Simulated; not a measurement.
The input, for the program:

```yaml
crystal:
  periodic: [false, false, false]
  atoms:
    - {symbol: Al, position_ang: [-0.013537, -0.491716, 0.018981]}
    - {symbol: F, position_ang: [-0.014370, 0.319513, -1.415719]}
    - {symbol: F, position_ang: [0.033594, 0.378823, 1.388762]}
basis:
  gaussian: {orbitals: def2-mTZVP}
magnetization: {spin_polarized: false, initial_magnetization: 1}
hamiltonian: {xc: pbe0}
correlation: {active_space: {window: {electrons: 3, orbitals: 3}}}
scf: {lower_state_search: off}
```

```sh
$ dft run in.yaml --threads 1 --pin off --events-out ev --progress --plain --max-ram 2393MiB
```

Problem. One thing in this input was set wrong on purpose, beside settings that are merely unusual. What is the gravest fault, and what does the program do?

Solution. Active space on a functional. How the run ends: refused.
```
Error: invalid value for `correlation.active_space`: it starts from restricted Hartree–Fock orbitals; set hamiltonian.xc: hf without magnetization.spin_polarized
```

The run behind this (3 atoms in its input) lasted 0.03 s of wall time on one thread of Arm Neoverse V1. The host was shared, and the program was a development build.
